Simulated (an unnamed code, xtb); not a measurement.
## C4H11N: which of two isomers lies lower

Structure I: `CC(C)(C)N`, a singlet. Structure II: `CC[C@H](C)N`, a singlet. Both are isolated molecules in the gas phase, relaxed with PBE0-D3(BJ)/def2-SVP; the shapes shown needn't be the lowest conformers.

I (Å):

```yaml
atoms:
  - { symbol: C, position_ang: [-1.3456, 2.2408, 0.0734] }
  - { symbol: C, position_ang: [-1.4747, 1.0218, 0.9846] }
  - { symbol: C, position_ang: [-0.0904, 0.4516, 1.2874] }
  - { symbol: C, position_ang: [-2.1672, 1.4239, 2.2934] }
  - { symbol: N, position_ang: [-2.2200, 0.0007, 0.2503] }
  - { symbol: H, position_ang: [-0.8595, 1.9588, -0.8719] }
  - { symbol: H, position_ang: [-0.7559, 3.0368, 0.5528] }
  - { symbol: H, position_ang: [-2.3379, 2.6574, -0.1662] }
  - { symbol: H, position_ang: [0.5400, 1.1891, 1.8069] }
  - { symbol: H, position_ang: [0.4091, 0.1511, 0.3548] }
  - { symbol: H, position_ang: [-0.1663, -0.4384, 1.9338] }
  - { symbol: H, position_ang: [-1.6002, 2.1937, 2.8413] }
  - { symbol: H, position_ang: [-3.1736, 1.8268, 2.0932] }
  - { symbol: H, position_ang: [-2.2787, 0.5519, 2.9584] }
  - { symbol: H, position_ang: [-2.3427, -0.8237, 0.8378] }
  - { symbol: H, position_ang: [-3.1596, 0.3409, 0.0475] }
```

II (Å):

```xyz
16

C    -1.2837    1.1617   -2.0542
C    -1.6733    2.3483   -1.1862
C    -1.9003    2.0202    0.2932
C    -0.6595    1.4578    0.9705
N    -2.9854    1.0582    0.4145
H    -2.0045    0.3411   -1.9265
H    -0.2875    0.7731   -1.7924
H    -1.2568    1.4407   -3.1183
H    -0.9096    3.1419   -1.2536
H    -2.6033    2.7984   -1.5788
H    -2.1328    2.9874    0.7926
H    -0.8334    1.3139    2.0491
H     0.1975    2.1393    0.8597
H    -0.3901    0.4799    0.5445
H    -3.1460    0.8252    1.3924
H    -3.8548    1.4595    0.0675
```

Question: Which of the two would you expect CCSD(T)/def2-SVP + ΔMP2/def2-TZVPP electronic energies to favour?

Answer: Structure I; the calculation gives E(II) − E(I) = +4.0 kcal/mol.

The same difference at several levels:

| level | geometry | E(II) − E(I) (kcal/mol) | departure from the last row (kcal/mol) | job, with rough time for the two |
| --- | --- | --- | --- | --- |
| GFN2-xTB | GFN2-xTB | +4.5 | +0.5 | optimisation |
| HF/STO-3G | GFN2-xTB | +2.4 | −1.7 | single point, 0.28 s |
| r2SCAN-D4/def2-SVP | GFN2-xTB | +3.3 | −0.8 | single point, 2.4 s |
| PBE0-D3(BJ)/def2-SVP | PBE0-D3(BJ)/def2-SVP | +2.5 | −1.5 | optimisation, 24 s |
| HF/def2-SVP | PBE0-D3(BJ)/def2-SVP | +2.1 | −2.0 | part of the CCSD(T) run |
| MP2/def2-SVP | PBE0-D3(BJ)/def2-SVP | +4.1 | +0.1 | part of the CCSD(T) run |
| CCSD(T)/def2-SVP | PBE0-D3(BJ)/def2-SVP | +3.8 | −0.2 | single point |
| CCSD(T)/def2-SVP + ΔMP2/def2-TZVPP | PBE0-D3(BJ)/def2-SVP | +4.0 |  | single point, 26 s |

As drawn, both hold the same kinds of bond in the same numbers. Structure I has 3 methyl groups, II 2.

None of the levels shown reverses the order. The largest departure from CCSD(T)/def2-SVP + ΔMP2/def2-TZVPP is that of HF/def2-SVP, 2.0 kcal/mol. The last row adds to CCSD(T) the change of the MP2 difference between the two basis sets, here +0.2 kcal/mol.

With harmonic frequencies from PBE0-D3(BJ)/def2-SVP (ideal gas, rigid rotor, one conformer each, 298.15 K, 1 atm): the zero-point term adds +0.7 kcal/mol; ΔH is +4.8 and ΔG +4.4 kcal/mol.

The correlated steps freeze 5 core orbitals. Mirror images aren't counted in ΔG. Codes used: unnamed code, xtb 6.7.1; the last row on 2 threads of Intel(R) Xeon(R) 6975P-C (Granite Rapids) on a shared host.
